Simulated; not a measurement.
**Nudged elastic band run: AlH6NO**

Input file:

```yaml
crystal:
  periodic: [false, false, false]
  atoms:
    - { symbol: Al, position_ang: [-0.1755, -0.329913, -0.25126] }
    - { symbol: O, position_ang: [-0.072666, -0.137253, 1.44293] }
    - { symbol: H, position_ang: [-0.788988, -0.103904, 2.077246] }
    - { symbol: H, position_ang: [1.177742, -0.423584, -1.051917] }
    - { symbol: "N", position_ang: [-1.728903, -0.423516, -1.096168] }
    - { symbol: H, position_ang: [-2.65291, -0.378655, -0.682218] }
    - { symbol: H, position_ang: [-1.810919, -0.528471, -2.101678] }
    - { symbol: H, position_ang: [0.383761, 2.959012, 2.174448] }
    - { symbol: H, position_ang: [0.351783, 2.213585, 2.014515] }
basis:
  gaussian: { orbitals: def2-SVP }
hamiltonian:
  xc: pbe0
neb:
  order_check: false
  images: 7
  f_tol: 0.05
  max_iterations: 55
  final_atoms:
    - { symbol: Al, position_ang: [0.19732989, 0.59931491, -0.14991089] }
    - { symbol: O, position_ang: [-0.23291132, 0.09012354, 1.74211193] }
    - { symbol: H, position_ang: [-1.12772022, -0.11858628, 1.30954934] }
    - { symbol: H, position_ang: [1.38722004, -0.34240651, -0.6257205] }
    - { symbol: "N", position_ang: [-1.53583329, -0.04032564, -0.42205845] }
    - { symbol: H, position_ang: [-1.68959638, -0.91914158, -0.91168143] }
    - { symbol: H, position_ang: [-2.26975013, 0.60060616, -0.71465] }
    - { symbol: H, position_ang: [0.30976115, 2.19380218, -0.10268707] }
    - { symbol: H, position_ang: [-0.35509974, 0.7839142, 2.40094507] }
  initial_path:
    images:
      - { positions_ang: [[-0.1755, -0.329913, -0.25126], [-0.072666, -0.137253, 1.44293], [-0.788988, -0.103904, 2.077246], [1.177742, -0.423584, -1.051917], [-1.728903, -0.423516, -1.096168], [-2.65291, -0.378655, -0.682218], [-1.810919, -0.528471, -2.101678], [0.383761, 2.959012, 2.174448], [0.351783, 2.213585, 2.014515]] }
      - { positions_ang: [[-0.13123254, -0.25166891, -0.1824621], [-0.05633799, -0.07200482, 1.61951307], [-0.82121652, -0.11197295, 2.18305546], [1.22226269, -0.33428179, -0.97614362], [-1.71095032, -0.338361, -1.05732], [-2.57102441, -0.50699843, -0.70946563], [-1.83433616, -0.22389786, -1.98199415], [0.3078919, 2.66455288, 1.75409425], [0.27834336, 2.02193389, 1.87662073]] }
      - { positions_ang: [[-0.08696509, -0.17342482, -0.1136642], [-0.04000998, -0.00675665, 1.79609614], [-0.85344504, -0.12004191, 2.28886493], [1.26678338, -0.24497958, -0.90037024], [-1.69299764, -0.253206, -1.01847199], [-2.48913882, -0.63534186, -0.73671327], [-1.85775332, 0.08067529, -1.86231031], [0.2320228, 2.37009375, 1.33374049], [0.20490371, 1.83028277, 1.73872645]] }
      - { positions_ang: [[-0.04269763, -0.09518074, -0.0448663], [-0.02368197, 0.05849153, 1.97267921], [-0.88567356, -0.12811086, 2.39467439], [1.31130406, -0.15567736, -0.82459687], [-1.67504495, -0.168051, -0.97962399], [-2.40725323, -0.76368529, -0.7639609], [-1.88117049, 0.38524843, -1.74262646], [0.15615369, 2.07563463, 0.91338674], [0.13146407, 1.63863166, 1.60083218]] }
      - { positions_ang: [[0.00156982, -0.01693665, 0.0239316], [-0.00735396, 0.1237397, 2.14926228], [-0.91790208, -0.13617981, 2.50048386], [1.35582475, -0.06637515, -0.74882349], [-1.65709227, -0.082896, -0.94077598], [-2.32536763, -0.89202871, -0.79120853], [-1.90458765, 0.68982157, -1.62294262], [0.08028459, 1.7811755, 0.49303298], [0.05802442, 1.44698054, 1.4629379]] }
      - { positions_ang: [[0.05050984, 0.13712624, -0.01952903], [-0.0637433, 0.11533566, 2.0474747], [-0.97035661, -0.13178143, 2.20275023], [1.36367357, -0.13538299, -0.71804774], [-1.62677753, -0.07225341, -0.8110966], [-2.16642482, -0.89880693, -0.82132676], [-1.99587827, 0.66751772, -1.39586946], [0.13765373, 1.88433217, 0.34410297], [-0.04525662, 1.28121396, 1.69743969]] }
      - { positions_ang: [[0.09944986, 0.29118913, -0.06298965], [-0.12013264, 0.10693162, 1.94568711], [-1.02281115, -0.12738304, 1.9050166], [1.3715224, -0.20439083, -0.68727199], [-1.59646278, -0.06161082, -0.68141722], [-2.00748201, -0.90558514, -0.85144498], [-2.08716889, 0.64521387, -1.16879631], [0.19502287, 1.98748884, 0.19517296], [-0.14853766, 1.11544737, 1.93194148]] }
      - { positions_ang: [[0.14838987, 0.44525202, -0.10645027], [-0.17652198, 0.09852758, 1.84389952], [-1.07526569, -0.12298466, 1.60728297], [1.37937122, -0.27339867, -0.65649625], [-1.56614804, -0.05096823, -0.55173783], [-1.84853919, -0.91236336, -0.88156321], [-2.17845951, 0.62291002, -0.94172315], [0.25239201, 2.09064551, 0.04624294], [-0.2518187, 0.94968079, 2.16644328]] }
      - { positions_ang: [[0.19732989, 0.59931491, -0.14991089], [-0.23291132, 0.09012354, 1.74211193], [-1.12772022, -0.11858628, 1.30954934], [1.38722004, -0.34240651, -0.6257205], [-1.53583329, -0.04032564, -0.42205845], [-1.68959638, -0.91914158, -0.91168143], [-2.26975013, 0.60060616, -0.71465], [0.30976115, 2.19380218, -0.10268707], [-0.35509974, 0.7839142, 2.40094507]] }
```

Run as:

```bash
$ dft run input.yaml --threads 1 --pin off --max-ram 2048MiB --backend cpu --events-out ev --progress --plain --runs-dir out
```

Output, in part (warnings, iteration lines, the closing report on the highest movable image, with atoms numbered from 0):

```
NEB end point (image 0): max|allowed force component| = 1.003e-2 eV/Å (the criterion of neb.relax_end_points is 1.000e-2)
NEB end point (image 8): max|allowed force component| = 2.396e-2 eV/Å (the criterion of neb.relax_end_points is 1.000e-2)
NEB iter   1: max|band force component| = 6.320e0 eV/Å  barrier→ = 2.2368 eV  barrier← = 2.1094 eV  Δτ_max = 0.2000 Å  (209 SCF iters)
NEB iter   2: max|band force component| = 2.044e0 eV/Å  barrier→ = 1.1195 eV  barrier← = 0.9922 eV  Δτ_max = 0.2000 Å  (188 SCF iters)
NEB iter   3: max|band force component| = 3.461e0 eV/Å  barrier→ = 0.8895 eV  barrier← = 0.7622 eV  Δτ_max = 0.1001 Å  (182 SCF iters)
NEB iter   4: max|band force component| = 6.680e-1 eV/Å  barrier→ = 0.8666 eV  barrier← = 0.7393 eV  Δτ_max = 0.1979 Å  (171 SCF iters)
NEB iter   5: max|band force component| = 5.091e-1 eV/Å  barrier→ = 0.8136 eV  barrier← = 0.6863 eV  CI = image 5  Δτ_max = 0.1750 Å  (176 SCF iters)
NEB iter   6: max|band force component| = 4.927e-1 eV/Å  barrier→ = 1.0049 eV  barrier← = 0.8776 eV  CI = image 5  Δτ_max = 0.0883 Å  (174 SCF iters)
NEB iter   7: max|band force component| = 4.015e-1 eV/Å  barrier→ = 1.0528 eV  barrier← = 0.9255 eV  CI = image 5  Δτ_max = 0.0432 Å  (174 SCF iters)
NEB iter   8: max|band force component| = 1.759e-1 eV/Å  barrier→ = 1.0327 eV  barrier← = 0.9054 eV  CI = image 5  Δτ_max = 0.0862 Å  (170 SCF iters)
NEB iter   9: max|band force component| = 1.905e-1 eV/Å  barrier→ = 1.0207 eV  barrier← = 0.8934 eV  CI = image 5  Δτ_max = 0.0433 Å  (173 SCF iters)
NEB iter  10: max|band force component| = 1.348e-1 eV/Å  barrier→ = 1.0136 eV  barrier← = 0.8862 eV  CI = image 5  Δτ_max = 0.0865 Å  (170 SCF iters)
NEB iter  11: max|band force component| = 1.586e-1 eV/Å  barrier→ = 0.9991 eV  barrier← = 0.8718 eV  CI = image 5  Δτ_max = 0.0433 Å  (162 SCF iters)
NEB iter  12: max|band force component| = 1.530e-1 eV/Å  barrier→ = 0.9914 eV  barrier← = 0.8640 eV  CI = image 5  Δτ_max = 0.0862 Å  (169 SCF iters)
NEB iter  13: max|band force component| = 1.801e-1 eV/Å  barrier→ = 0.9753 eV  barrier← = 0.8480 eV  CI = image 5  Δτ_max = 0.1712 Å  (170 SCF iters)
NEB iter  14: max|band force component| = 2.801e-1 eV/Å  barrier→ = 0.9445 eV  barrier← = 0.8172 eV  CI = image 5  Δτ_max = 0.1713 Å  (166 SCF iters)
NEB iter  15: max|band force component| = 3.679e-1 eV/Å  barrier→ = 0.9243 eV  barrier← = 0.7970 eV  CI = image 5  Δτ_max = 0.1715 Å  (166 SCF iters)
NEB iter  16: max|band force component| = 2.914e-1 eV/Å  barrier→ = 0.9120 eV  barrier← = 0.7847 eV  CI = image 5  Δτ_max = 0.1706 Å  (163 SCF iters)
NEB iter  17: max|band force component| = 2.345e-1 eV/Å  barrier→ = 0.9020 eV  barrier← = 0.7747 eV  CI = image 5  Δτ_max = 0.1696 Å  (165 SCF iters)
NEB iter  18: max|band force component| = 3.488e-1 eV/Å  barrier→ = 0.9191 eV  barrier← = 0.7918 eV  CI = image 5  Δτ_max = 0.0857 Å  (177 SCF iters)
NEB iter  19: max|band force component| = 2.313e-1 eV/Å  barrier→ = 0.9001 eV  barrier← = 0.7728 eV  CI = image 5  Δτ_max = 0.0862 Å  (168 SCF iters)
NEB iter  20: max|band force component| = 2.551e-1 eV/Å  barrier→ = 0.8998 eV  barrier← = 0.7725 eV  CI = image 5  Δτ_max = 0.1731 Å  (162 SCF iters)
NEB iter  21: max|band force component| = 3.212e-1 eV/Å  barrier→ = 0.8996 eV  barrier← = 0.7723 eV  CI = image 5  Δτ_max = 0.0860 Å  (160 SCF iters)
NEB iter  22: max|band force component| = 3.183e-1 eV/Å  barrier→ = 0.8995 eV  barrier← = 0.7722 eV  CI = image 5  Δτ_max = 0.0855 Å  (140 SCF iters)
NEB iter  23: max|band force component| = 1.602e-1 eV/Å  barrier→ = 0.8995 eV  barrier← = 0.7721 eV  CI = image 5  Δτ_max = 0.0867 Å  (141 SCF iters)
NEB iter  24: max|band force component| = 1.808e-1 eV/Å  barrier→ = 0.8994 eV  barrier← = 0.7721 eV  CI = image 5  Δτ_max = 0.0863 Å  (140 SCF iters)
NEB iter  25: max|band force component| = 1.246e-1 eV/Å  barrier→ = 0.8994 eV  barrier← = 0.7721 eV  CI = image 5  Δτ_max = 0.0867 Å  (137 SCF iters)
NEB iter  26: max|band force component| = 1.052e-1 eV/Å  barrier→ = 0.8994 eV  barrier← = 0.7721 eV  CI = image 5  Δτ_max = 0.0862 Å  (137 SCF iters)
NEB iter  27: max|band force component| = 1.321e-1 eV/Å  barrier→ = 0.8994 eV  barrier← = 0.7721 eV  CI = image 5  Δτ_max = 0.0365 Å  (136 SCF iters)
NEB iter  28: max|band force component| = 3.612e-2 eV/Å  barrier→ = 0.8994 eV  barrier← = 0.7721 eV  CI = image 5  Δτ_max = 0.0000 Å  (299 SCF iters)
Total energy: -10220.20669393 eV, -375.5856684971 hartree
Atom 0 at    -0.032308     0.335919    -0.038959 Å, force     0.000136    -0.000219     0.000382 eV/Å
Atom 1 at    -0.013558    -0.020052     1.804322 Å, force    -0.000471     0.000163    -0.000531 eV/Å
Atom 2 at    -0.767454    -0.401089     2.270794 Å, force     0.000229    -0.000038     0.000241 eV/Å
Atom 3 at     1.328838     0.073608    -0.797037 Å, force     0.000067     0.000104     0.000058 eV/Å
Atom 4 at    -1.582536    -0.046002    -0.826901 Å, force     0.000972    -0.000174    -0.000622 eV/Å
Atom 5 at    -2.515949     0.140101    -0.479100 Å, force    -0.000224     0.000244     0.000315 eV/Å
Atom 6 at    -1.639160    -0.336051    -1.797035 Å, force    -0.000621    -0.000013     0.000013 eV/Å
Atom 7 at    -0.024472     1.917932     0.810789 Å, force    -0.000220    -0.000534     0.000277 eV/Å
Atom 8 at    -0.070001     1.182935     1.579025 Å, force     0.000133     0.000467    -0.000133 eV/Å
Dipole moment:    -0.532649    -0.110370     0.201962 e Å
```

The forces met the threshold. The profile has 2 maxima (images 5, 7) with wells between them (image 6): this band takes more than one step, which may be the mechanism or a detour left from its start path. A vibrational analysis at the climbing image gives one clearly imaginary mode, 1165i cm⁻¹: a first-order saddle point. The orbitals stay closed-shell, which can raise the energy where a bond breaks towards radicals; this wasn't checked here.

Final band (atoms are numbered from 1 in the order of the input):

```tsv
image	path coordinate (Å)	energy (eV)	H8–H9 (Å)	Al1–H8 (Å)	O2–H9 (Å)
0	0.00	0.00	0.76	4.12	2.46
1	0.71	0.00	0.76	3.73	2.47
2	1.41	0.01	0.76	3.28	2.51
3	2.12	0.01	0.76	2.73	2.48
4	2.83	0.17	0.78	2.24	1.96
5	3.53	0.90	1.06	1.80	1.23
6	5.35	0.15	2.64	1.60	0.97
7	7.16	0.55	2.59	1.61	0.97
8	8.98	0.13	2.95	1.60	0.96
```

The run took 7.6 min on 1 thread of Intel(R) Xeon(R) Platinum 8488C (Sapphire Rapids) (shared host), peak memory 0.18 GiB.
